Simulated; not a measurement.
# singlet CN+ at 6 levels

Wanted: a comparison of 6 runs (BLYP/6-31G, HSE06/6-31G, PBE/3-21G, wB97M-V/3-21G, wB97X/3-21G, FCI/6-31G) of singlet CN+. 

The results are computed with an electronic-structure code.

### Step 1. The system as given

CN+: 2 atoms, total charge +1, spin state singlet. SMILES of the parent species: `[C]#N`. Geometry: relaxed at PBE0-D4/def2-TZVP. That shape belongs to the parent species and isn't relaxed for this state.

Bond lengths: C1–N2 1.160 Å.

### Step 2. A single-point energy at BLYP/6-31G (run 1)

in.yaml reads:

```yaml
crystal:
  periodic: [false, false, false]
  atoms:
    - symbol: C
      position_ang: [0.495600, -0.160400, 0.255200]
    - symbol: "N"
      position_ang: [-0.495600, 0.160400, -0.255200]
basis:
  gaussian:
    orbitals: 6-31G
total_charge: 1
hamiltonian:
  xc: {name: BLYP}
accuracy: high
```

Run with:

```console
$ dft run in.yaml --threads 1 --pin off --max-ram 2610MiB --events-out events.jsonl --progress --plain --runs-dir runs
```

The log of the run:

```text
Warning: RAYON_NUM_THREADS=1 ignored (pool sized by the plan → 1); use --threads N
Functional definition: BLYP
  name "BLYP"
  parameter beta = 0.0042
  parameter a = 0.04918
  parameter b = 0.132
  parameter c = 0.2533
  parameter d = 0.349
  exchange = b88_x(beta = beta)
  correlation = lyp_c(a = a, b = b, c = c, d = d)
414 factors; integrals over basis functions are off by at most 2.6e-9 eV
mean field evaluation 1: about -2481.6786 eV, gradient 1.1e2 eV
mean field evaluation 2: about -2357.9155 eV, gradient 1.8e2 eV
mean field evaluation 4: about -2504.7143 eV, gradient 3.7e1 eV
mean field evaluation 8: about -2504.7142 eV, gradient 3.7e1 eV
mean field evaluation 16: about -2507.2470 eV, gradient 9.7e-9 eV
mean field -2507.24695465 eV, -92.1396261104 hartree, gradient 6.7e-9 eV, S^2 0.000000; 0 other end points of the search recorded, 0 dependent functions left out
reference -2507.24698172 eV, -92.1396271052 hartree; 6, 6 occupied and 12, 12 virtual orbitals, 414 factors
Total energy: -2507.24698172 eV, -92.1396271052 hartree
```

Wall time 0.44 s (1 thread of Intel Xeon Platinum 8375C at 2.90GHz (Ice Lake), shared host).

### Step 3. A single-point energy at HSE06/6-31G (run 2)

job.yaml reads:

```yaml
crystal:
  periodic: [false, false, false]
  atoms:
    - {symbol: C, position_ang: [0.495600, -0.160400, 0.255200]}
    - {symbol: "N", position_ang: [-0.495600, 0.160400, -0.255200]}
basis:
  gaussian: {orbitals: 6-31G}
accuracy: high
total_charge: 1
hamiltonian: {xc: {name: HSE06}}
```

Run with:

```console
$ dft run job.yaml --threads 1 --pin off --max-ram 2610MiB --events-out events.jsonl --progress --plain --runs-dir runs
```

The log of the run:

```text
Warning: RAYON_NUM_THREADS=1 ignored (pool sized by the plan → 1); use --threads N
Functional definition: HSE06
  name "HSE06"
  parameter a = 0.25
  parameter omega = 0.11/bohr
  exchange = pbe_x - a*pbe_x_sr(omega) + a*exact_x_sr(omega)
  correlation = pbe_c
414 factors; integrals over basis functions are off by at most 2.6e-9 eV
58 factors; integrals over basis functions are off by at most 9.8e-10 eV
mean field evaluation 1: about -2485.0654 eV, gradient 9.2e1 eV
mean field evaluation 2: about -2379.3538 eV, gradient 1.8e2 eV
mean field evaluation 4: about -2502.9301 eV, gradient 1.8e1 eV
mean field evaluation 8: about -2503.5776 eV, gradient 1.7e-1 eV
mean field evaluation 16: about -2503.5763 eV, gradient 1.1e-6 eV
mean field -2503.57632007 eV, -92.0047327775 hartree, gradient 2.9e-8 eV, S^2 0.000000; 0 other end points of the search recorded, 0 dependent functions left out
reference -2503.57632135 eV, -92.0047328247 hartree; 6, 6 occupied and 12, 12 virtual orbitals, 414 factors
Total energy: -2503.57632135 eV, -92.0047328247 hartree
```

Run time: 0.48 s. Hardware: 1 thread of Intel Xeon Platinum 8375C at 2.90GHz (Ice Lake), shared host.

Runs 3 to 5 aren't shown in full; the table further down has their settings and results.

### Step 4. The energy at FCI/6-31G (run 6)

molecule.yaml reads:

```yaml
crystal:
  periodic: [false, false, false]
  atoms:
    - symbol: C
      position_ang: [0.495600, -0.160400, 0.255200]
    - symbol: N
      position_ang: [-0.495600, 0.160400, -0.255200]
basis:
  gaussian:
    orbitals: 6-31G
accuracy: high
correlation:
  method: fci
  frozen_orbitals: {C: 1, "N": 1}
total_charge: 1
```

Run with:

```console
$ dft run molecule.yaml --threads 1 --pin off --max-ram 2610MiB --events-out events.jsonl --progress --plain --runs-dir runs
```

The log of the run:

```text
Warning: RAYON_NUM_THREADS=1 ignored (pool sized by the plan → 1); use --threads N
Functional definition: HF
  name "HF"
  exchange = exact_x
  correlation = 0
414 factors; integrals over basis functions are off by at most 2.6e-9 eV
mean field evaluation 1: about -2484.6077 eV, gradient 5.5e1 eV
mean field evaluation 2: about -2484.6191 eV, gradient 5.5e1 eV
mean field evaluation 4: about -2491.4644 eV, gradient 2.1e0 eV
mean field evaluation 8: about -2491.5213 eV, gradient 8.8e-2 eV
mean field evaluation 16: about -2489.0719 eV, gradient 2.6e1 eV
mean field evaluation 32: about -2491.5210 eV, gradient 1.3e-5 eV
mean field evaluation 64: about -2491.5209 eV, gradient 4.7e-2 eV
mean field -2491.52096591 eV, -91.5617066837 hartree, gradient 1.1e-8 eV, S^2 0.000000; 8 other end points of the search recorded, 0 dependent functions left out; unrestricted orbitals would lower it
mean field evaluation 96: about -2491.8883 eV, gradient 1.0e1 eV
determinant -2491.52096591 eV, -91.5617066837 hartree, with singles and doubles -2499.62235032 eV, -91.8594270694 hartree
determinant -2491.10787818 eV, -91.5465259896 hartree, with singles and doubles -2495.44267458 eV, -91.7058268192 hartree
unrestricted determinant -2494.03760724 eV, -91.6541915467 hartree, S^2 1.2420
2 core orbitals not correlated: weight in the atoms' cores, before any rotation towards them, 1.000 or more for the frozen orbitals, at most 0.000 for the correlated occupied ones
reference -2491.52096591 eV, -91.5617066837 hartree; 4, 4 occupied and 12, 12 virtual orbitals, 414 factors
state -2500.37017068 eV, -91.8869089609 hartree
Total energy: -2500.37017068 eV, -91.8869089609 hartree
```

Run time: 4.8 s. Hardware: 1 thread of Intel Xeon Platinum 8375C at 2.90GHz (Ice Lake), shared host; peak memory 0.18 GiB.

### Step 5. All runs side by side

| run | level | frozen core orbitals | energy (Eh) | wall time |
| --- | --- | --- | --- | --- |
| 1 | BLYP/6-31G | – | -92.139627 | 0.44 s |
| 2 | HSE06/6-31G | – | -92.004733 | 0.48 s |
| 3 | PBE/3-21G | – | -91.552148 | 0.38 s |
| 4 | wB97M-V/3-21G | – | -91.616603 | 2.9 s |
| 5 | wB97X/3-21G | – | -91.597487 | 1.4 s |
| 6 | FCI/6-31G | 2 | -91.886909 | 4.8 s |

### Step 6. Outcome

```
                                          quantity         value
                               run 6: total energy  -91.88691 Eh
run 6: correlation energy (2 core orbitals frozen)    -325.2 mEh
```

What this shows: Totals of different functionals can't be ranked against each other. All runs together took 10 s, the longest 4.8 s.
